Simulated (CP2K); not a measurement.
# CH4BCl (SMILES BCCl) at MP2/ccGRB-D (core potential, ngrids 4)

Aim: the energy difference between two shapes of CH4BCl at MP2/ccGRB-D (core potential, ngrids 4), from 2 runs. 

The calculation is run with CP2K 2026.2.

3 further runs of the same task are left out: 3 set aside as unsound or not needed.

### 1 The structure to begin with

CH4BCl has 7 atoms, charge 0, and is taken as a singlet. As SMILES, `BCCl`. Geometry: relaxed at GFN2-xTB.

Bond lengths: B1–C2 1.564 Å, C2–Cl3 1.798 Å, B1–H4 1.168 Å, B1–H5 1.164 Å, C2–H6 1.093 Å, C2–H7 1.093 Å. Angles: B1–C2–Cl3 116.5°, B1–C2–H6 111.1°, B1–C2–H7 111.1°, Cl3–C2–H6 105.7°, Cl3–C2–H7 105.7°, C2–B1–H4 116.8°, C2–B1–H5 122.1°, H6–C2–H7 106.1°, H4–B1–H5 121.1°.

### 2 The energy at MP2/ccGRB-D (core potential, ngrids 4)

Contents of run.inp:

```
&FORCE_EVAL
 METHOD QS
 &DFT
  BASIS_SET_FILE_NAME BASIS_ccGRB_UZH
  POTENTIAL_FILE_NAME POTENTIAL_UZH
  CHARGE 0
  MULTIPLICITY 1
  &QS
   METHOD GPW
   EPS_DEFAULT 1.0E-10
  &END QS
  &MGRID
   CUTOFF 280
   REL_CUTOFF 40
   NGRIDS 4
  &END MGRID
  &POISSON
   PERIODIC NONE
   POISSON_SOLVER WAVELET
  &END POISSON
  &SCF
   SCF_GUESS ATOMIC
   EPS_SCF 1.0E-06
   MAX_SCF 100
   ADDED_MOS 5
   &DIAGONALIZATION
    ALGORITHM STANDARD
   &END DIAGONALIZATION
   &MIXING
    METHOD DIRECT_P_MIXING
    ALPHA 0.4
   &END MIXING
  &END SCF
  &XC
   &XC_FUNCTIONAL NONE
   &END XC_FUNCTIONAL
   &HF
    FRACTION 1
    &SCREENING
     EPS_SCHWARZ 1.0E-09
     SCREEN_ON_INITIAL_P F
    &END SCREENING
    &INTERACTION_POTENTIAL
     POTENTIAL_TYPE COULOMB
    &END INTERACTION_POTENTIAL
    &MEMORY
     MAX_MEMORY 1050
    &END MEMORY
   &END HF
   &WF_CORRELATION
    &MP2
     METHOD DIRECT_CANONICAL
    &END MP2
    MEMORY 900
   &END WF_CORRELATION
  &END XC
  &PRINT
   &MOMENTS
    PERIODIC F
    REFERENCE COM
    MAX_MOMENT 1
   &END MOMENTS
   &MO ON
    ENERGIES T
    OCCUPATION_NUMBERS T
    NDIGITS 6
    &EACH
     QS_SCF 0
    &END EACH
    ADD_LAST NUMERIC
   &END MO
   &HIRSHFELD OFF
   &END HIRSHFELD
  &END PRINT
 &END DFT
 &SUBSYS
  &CELL
   ABC [angstrom] 9.7 9.7 9.7
   PERIODIC NONE
  &END CELL
  &COORD
   B     -0.711740    -0.008780    -0.644000
   C      0.424690    -0.106720     0.425630
   Cl     1.374480     1.389370     0.727160
   H     -1.332050    -0.978200    -0.843430
   H     -0.938070     0.979260    -1.216560
   H      1.156850    -0.870870     0.152670
   H      0.025830    -0.404060     1.398530
  &END COORD
  &TOPOLOGY
   &CENTER_COORDINATES
   &END CENTER_COORDINATES
  &END TOPOLOGY
  &KIND B
   BASIS_SET ccGRB-D-q3
   POTENTIAL GTH-PBE-q3
  &END KIND
  &KIND C
   BASIS_SET ccGRB-D-q4
   POTENTIAL GTH-PBE-q4
  &END KIND
  &KIND Cl
   BASIS_SET ccGRB-D-q7
   POTENTIAL GTH-PBE-q7
  &END KIND
  &KIND H
   BASIS_SET ccGRB-D-q1
   POTENTIAL GTH-PBE-q1
  &END KIND
 &END SUBSYS
&END FORCE_EVAL
&GLOBAL
 PROJECT_NAME run
 RUN_TYPE ENERGY
 PRINT_LEVEL MEDIUM
&END GLOBAL
```

On the command line:

```sh
OMP_NUM_THREADS=1 cp2k.psmp -i run.inp > run.out 2>&1
```

Standard output:

```text
CP2K| version string:                                       CP2K version 2026.2
[...]
 GLOBAL| Method name                                                        CP2K
[...]
 GLOBAL| Run type                                                         ENERGY
[...]
 DFT| Spin restricted Kohn-Sham (RKS) calculation                            RKS
 DFT| Multiplicity                                                             1
[...]
 DFT| Charge                                                                   0
[...]
 QS| Method:                                                                 GPW
[...]
 QS| Density cutoff [a.u.]:                                                140.0
[...]
 QS| Relative density cutoff [a.u.]:                                        20.0
[...]
                             - Atoms:                                          7
[...]
                             - Spherical basis functions:                     59
[...]
 Number of electrons:                                                         18
[...]
     1 P_Mix/Diag. 0.40E+00    1.9     1.06823443       -25.3237459575 -2.53E+01
[...]
    15 DIIS/Diag.  0.37E-06    0.4     0.00000032       -25.2409094542 -6.07E-12
  *** SCF run converged in    15 steps ***
[...]
  Overlap energy of the core charge distribution:               0.00000657644469
  Self energy of the core charge distribution:                -58.71300824646593
  Core Hamiltonian energy:                                     15.70531863862588
  Hartree energy:                                              24.34774665244449
  Exchange-correlation energy:                                  0.00000000000000
  Hartree-Fock Exchange energy:                                -6.58097307528674
  Total energy:                                               -25.24090945423762
[...]
                     Mulliken Population Analysis
 #  Atom  Element  Kind  Atomic population                           Net charge
       1     B        1          3.026704                             -0.026704
       2     C        2          3.954557                              0.045443
       3     Cl       3          7.237646                             -0.237646
       4     H        4          0.953166                              0.046834
       5     H        4          0.984761                              0.015239
       6     H        4          0.921645                              0.078355
       7     H        4          0.921522                              0.078478
 # Total charge                             18.000000                 -0.000000
[...]
  Dipole moment [Debye]
    X= -0.1135070E+01 Y= -0.2024727E+01 Z= -0.2754219E+00  Total=      2.3374690
[...]
 ENERGY| Total FORCE_EVAL ( QS ) energy [hartree]            -25.591546986829950
[...]
```

Run time: 11 s. Hardware: 1 thread of AMD EPYC 7B13 (Zen 3), shared host; peak memory 0.48 GiB.

### 3 The distorted shape at the same level

Contents of gas.inp:

```
&force_eval
 method QUICKSTEP
 &dft
  basis_set_file_name BASIS_ccGRB_UZH
  potential_file_name POTENTIAL_UZH
  charge 0
  multiplicity 1
  ! Quickstep
  &qs
   method GPW
   eps_default 1.0E-10
  &end qs
  &mgrid
   cutoff 280
   rel_cutoff 40
   ngrids 4
  &end mgrid
  &poisson
   periodic NONE
   poisson_solver WAVELET
  &end poisson
  ! self-consistent field
  &scf
   scf_guess ATOMIC
   eps_scf 1.0E-06
   max_scf 100
   added_mos 5
   &diagonalization
    algorithm STANDARD
   &end diagonalization
   &mixing
    method DIRECT_P_MIXING
    alpha 0.4
   &end mixing
  &end scf
  &xc
   &xc_functional NONE
   &end xc_functional
   ! exact exchange
   &hf
    fraction 1
    &screening
     eps_schwarz 1.0E-09
     screen_on_initial_p F
    &end screening
    &interaction_potential
     potential_type COULOMB
    &end interaction_potential
    &memory
     max_memory 1050
    &end memory
   &end hf
   &wf_correlation
    &mp2
     method DIRECT_CANONICAL
    &end mp2
    memory 900
   &end wf_correlation
  &end xc
  ! extra output
  &print
   &moments
    periodic F
    reference COM
    max_moment 1
   &end moments
   &mo ON
    energies T
    occupation_numbers T
    ndigits 6
    &each
     qs_scf 0
    &end each
    add_last NUMERIC
   &end mo
   &hirshfeld OFF
   &end hirshfeld
  &end print
 &end dft
 &subsys
  ! vacuum box
  &cell
   abc [angstrom] 9.7 9.7 9.7
   periodic NONE
  &end cell
  &coord
   B     -0.714842     0.001056    -0.664296
   C      0.437692    -0.130666     0.423061
   Cl     1.363546     1.392839     0.724376
   H     -1.323809    -0.979218    -0.866428
   H     -0.916723     0.974259    -1.184696
   H      1.115249    -0.870361     0.146358
   H      0.032833    -0.401186     1.389300
  &end coord
  &topology
   &center_coordinates
   &end center_coordinates
  &end topology
  &kind B
   basis_set ccGRB-D-q3
   potential GTH-PBE-q3
  &end kind
  &kind C
   basis_set ccGRB-D-q4
   potential GTH-PBE-q4
  &end kind
  &kind Cl
   basis_set ccGRB-D-q7
   potential GTH-PBE-q7
  &end kind
  &kind H
   basis_set ccGRB-D-q1
   potential GTH-PBE-q1
  &end kind
 &end subsys
&end force_eval

&global
 project gas
 run_type ENERGY
 print_level MEDIUM
&end global
```

On the command line:

```sh
OMP_NUM_THREADS=1 cp2k.psmp -i gas.inp > gas.out 2>&1
```

Standard output:

```text
CP2K| version string:                                       CP2K version 2026.2
[...]
 GLOBAL| Method name                                                        CP2K
[...]
 GLOBAL| Run type                                                         ENERGY
[...]
 DFT| Spin restricted Kohn-Sham (RKS) calculation                            RKS
 DFT| Multiplicity                                                             1
[...]
 DFT| Charge                                                                   0
[...]
 QS| Method:                                                                 GPW
[...]
 QS| Density cutoff [a.u.]:                                                140.0
[...]
 QS| Relative density cutoff [a.u.]:                                        20.0
[...]
                             - Atoms:                                          7
[...]
                             - Spherical basis functions:                     59
[...]
 Number of electrons:                                                         18
[...]
     1 P_Mix/Diag. 0.40E+00    1.9     1.07466510       -25.3269056870 -2.53E+01
[...]
    15 DIIS/Diag.  0.33E-06    0.3     0.00000030       -25.2340898859 -5.90E-12
  *** SCF run converged in    15 steps ***
[...]
  Overlap energy of the core charge distribution:               0.00001147801067
  Self energy of the core charge distribution:                -58.71300824646593
  Core Hamiltonian energy:                                     15.76609882616718
  Hartree energy:                                              24.31623562061600
  Exchange-correlation energy:                                  0.00000000000000
  Hartree-Fock Exchange energy:                                -6.60342756422083
  Total energy:                                               -25.23408988589292
[...]
                     Mulliken Population Analysis
 #  Atom  Element  Kind  Atomic population                           Net charge
       1     B        1          3.022168                             -0.022168
       2     C        2          3.955605                              0.044395
       3     Cl       3          7.246648                             -0.246648
       4     H        4          0.965193                              0.034807
       5     H        4          0.964785                              0.035215
       6     H        4          0.922943                              0.077057
       7     H        4          0.922658                              0.077342
 # Total charge                             18.000000                 -0.000000
[...]
  Dipole moment [Debye]
    X= -0.1212498E+01 Y= -0.2033291E+01 Z= -0.3771544E+00  Total=      2.3972209
[...]
 ENERGY| Total FORCE_EVAL ( QS ) energy [hartree]            -25.583288116647978
[...]
```

It took 10 s on 1 thread of AMD EPYC 7B13 (Zen 3), shared host; peak memory 0.48 GiB.

### 4 Summary of results

At MP2/ccGRB-D (core potential, ngrids 4):

| quantity | value |
| --- | --- |
| first shape: total energy | -25.59155 Eh |
| first shape: dipole moment (of the density that the program reports) | 2.34 D |
| first shape: HOMO energy (Hartree–Fock orbitals) | -11.50 eV |
| first shape: LUMO energy (Hartree–Fock orbitals) | 1.78 eV |
| first shape: HOMO–LUMO gap (Hartree–Fock orbitals) | 13.28 eV |
| first shape: correlation energy | -350.6 mEh |
| distorted shape: total energy | -25.58329 Eh |
| distorted shape: dipole moment (of the density that the program reports) | 2.40 D |
| distorted shape: HOMO energy (Hartree–Fock orbitals) | -11.42 eV |
| distorted shape: LUMO energy (Hartree–Fock orbitals) | 1.76 eV |
| distorted shape: HOMO–LUMO gap (Hartree–Fock orbitals) | 13.18 eV |
| distorted shape: correlation energy | -349.2 mEh |
| energy change with the atoms displaced | 0.225 eV |

**Reading.** With the atoms displaced the energy rises by 0.22 eV (21.7 kJ/mol). The first shape isn't relaxed at this level, so the change isn't measured from a minimum.
